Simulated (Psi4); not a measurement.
Consider the atomization: `O=C(F)F` → C• + 2 F• + O•.

Computed with Psi4 on PBE0-D4/def2-TZVP structures; ΔE is electronic, products minus reactants. CCSD(T)/CBS is the MP2 limit (def2-TZVPP, def2-QZVPP) plus CCSD(T) − MP2 in def2-TZVPP, frozen cores. No spin–orbit coupling; open shells (•) take unrestricted orbitals. Spin–orbit coupling would lower the free atoms: a little for C, F, O.

```
             level  ΔE (kcal/mol)
CCSD(T)/def2-TZVPP          405.7
     HF/def2-QZVPP          266.1
    MP2/def2-QZVPP          440.7
     MP2/CBS(def2)          445.9
```

Q: What does CCSD(T)/CBS give? (An estimate is asked.)

A: Computed: +418.5 kcal/mol. The listed levels differ from it by -12.8, -152.4, 22.2, 27.4 kcal/mol.

Largest T1 diagnostic among the species: 0.014.

From PBE to PBE0 (25 % exact exchange), in def2-TZVPP and without D4, ΔE moves by −25.7 kcal/mol: exact exchange takes away binding that semilocal exchange gives to molecules. The D4 term adds +1.5 kcal/mol with B3LYP and +0.8 kcal/mol with PBE0; it sums over pairs of atoms, weighted by their polarisabilities, and B3LYP, whose exchange is more repulsive, gets the larger term.

B3LYP here is the variant with VWN-RPA as its local correlation; programs differ in this.

All Psi4 runs use density fitting.
